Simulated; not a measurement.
Coupled-cluster run, C2H4F2N2 (`FC1(F)NCN1`).

```yaml
crystal:
  periodic: [false, false, false]
  atoms:
    - {symbol: F, position_ang: [0.647102, -1.954836, 0.313329]}
    - {symbol: C, position_ang: [0.634179, -0.694493, -0.181151]}
    - {symbol: F, position_ang: [1.716358, -0.640825, -0.993003]}
    - {symbol: N, position_ang: [-0.591423, -0.302270, -0.791456]}
    - {symbol: C, position_ang: [-0.698338, 0.773095, 0.205274]}
    - {symbol: N, position_ang: [0.570882, 0.333370, 0.802742]}
    - {symbol: H, position_ang: [-1.314739, -1.007828, -0.802169]}
    - {symbol: H, position_ang: [-1.545290, 0.686514, 0.891442]}
    - {symbol: H, position_ang: [-0.679286, 1.771495, -0.240247]}
    - {symbol: H, position_ang: [1.343654, 0.984478, 0.798236]}
basis:
  gaussian: {orbitals: def2-SVP}
correlation: {method: ccsd_t}
```

```sh
$ dft run in.yaml --threads 4 --pin off --events-out ev --progress --plain
```

Log, shortened:

```
Functional definition: HF
1044 factors; integrals over basis functions are off by at most 1.2e-3 eV
mean field evaluation 1: about -10486.2682 eV, gradient 4.3e1 eV
mean field evaluation 2: about -10486.4516 eV, gradient 4.3e1 eV
mean field evaluation 4: about -10490.3003 eV, gradient 3.5e0 eV
mean field evaluation 8: about -10490.3468 eV, gradient 2.6e-1 eV
mean field -10490.34711787 eV, -385.5131459692 hartree, gradient 1.6e-6 eV, S^2 0.000000; 0 other end points of the search recorded, 0 dependent functions left out
6 core orbitals not correlated: weight in the atoms' cores, before any rotation towards them, 1.000 or more for the frozen orbitals, at most 0.000 for the correlated occupied ones
reference -10490.34711787 eV, -385.5131459692 hartree; 18, 18 occupied and 80, 80 virtual orbitals, 1044 factors
second order -26.08347844 eV of doubles, -0.00000000 eV of singles
cycle   1  -26.31853479 eV  change   -2.4e-1 eV  update   1.0e-1
cycle   2  -26.87858716 eV  change   -5.6e-1 eV  update   2.8e-2
cycle   3  -27.01610194 eV  change   -1.4e-1 eV  update   1.4e-2
cycle   4  -27.01035027 eV  change    5.8e-3 eV  update   2.9e-3
cycle   5  -27.00955131 eV  change    8.0e-4 eV  update   1.2e-3
cycle   6  -27.01001742 eV  change   -4.7e-4 eV  update   3.9e-4
cycle   7  -27.00974157 eV  change    2.8e-4 eV  update   1.3e-4
cycle   8  -27.00962869 eV  change    1.1e-4 eV  update   4.3e-5
cycle   9  -27.00963640 eV  change   -7.7e-6 eV  update   1.5e-5
perturbative correction -0.70262987 eV, -0.0258211714 hartree
Total energy: -10518.05938414 eV, -386.5315529704 hartree
```

Run time 3.7 s (4 threads of a server CPU on a shared host); peak host memory 0.57 GiB.

Correlation energy per correlated electron: -0.770 eV. T1 diagnostic: 0.0108.
